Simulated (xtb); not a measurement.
xtb input:

```bash
xtb mol.xyz --gfn 2 --ohess tight --chrg 0 --uhf 2
```
mol.xyz:
```
3

N     -1.14662996     0.01316011     0.00039150
N     -0.02995922    -0.02763071    -0.00195252
O      1.10406883     0.02032035     0.02787012
```

**Question.** Predict the final energy.

**Answer.** -9.67760 Eh (GFN2-xTB).
